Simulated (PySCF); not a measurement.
# A survey of ³³S NMR shifts

[PySCF: PBE0/pcSseg-1 with gauge-including orbitals; structure optimised with GFN2-xTB; single conformer; gas phase; one averaged value for each set of equivalent atoms; non-relativistic]

Shieldings were converted by a linear fit to measured shifts: ³³S: δ = 158.28 − 0.937σ (rms 33.3 ppm, 20 shifts vs sulfate, solution or neat liquid). A few per cent of atoms miss by over 2 rms, more outside the fitted compound classes.

Problem. Give the ³³S shifts of `C[S@@](=O)[C@@H]1CC=CS1`, `CC(C)(C)CS(C)(=O)=O`, `C=C(CC(F)(F)F)[S@@](C)=O`.

Solution. 
```tsv
compound	environment	δ (ppm)
[CH3:1][S@@:2](=[O:3])[C@@H:4]1[CH2:5][CH:6]=[CH:7][S:8]1	S2: sulfoxide sulfur	14
[CH3:1][S@@:2](=[O:3])[C@@H:4]1[CH2:5][CH:6]=[CH:7][S:8]1	S8: sulfide sulfur	-242
CC(C)(C)CS(C)(=O)=O	sulfone sulfur	-34
C=C(CC(F)(F)F)[S@@](C)=O	sulfoxide sulfur	-27
```

Problem. Order these by ³³S shift, lowest first.
A. CS[C@@H]1C[C@H]1C(C)C
B. CC(C)[C@@H]1C[C@H]1CS
C. COC(=O)c1ocpc1SC
D. C=S
E. CCCCS(=O)(=O)CC

Solution. B (-390 ppm, thiol sulfur), A (-316 ppm, sulfide sulfur), C (-269 ppm, sulfide sulfur), E (-23 ppm, sulfone sulfur), D (983 ppm, thione sulfur).

Timing: 8 timed runs behind this (PBE0/pcSseg-1 NMR shielding; inputs of 4 to 23 atoms) took 2.3 s to 3.1 min of wall time each (median 50 s), on one thread of Arm Neoverse N1 or Arm Neoverse V2 (where recorded). Some hosts were shared with other jobs, which can slow a run.
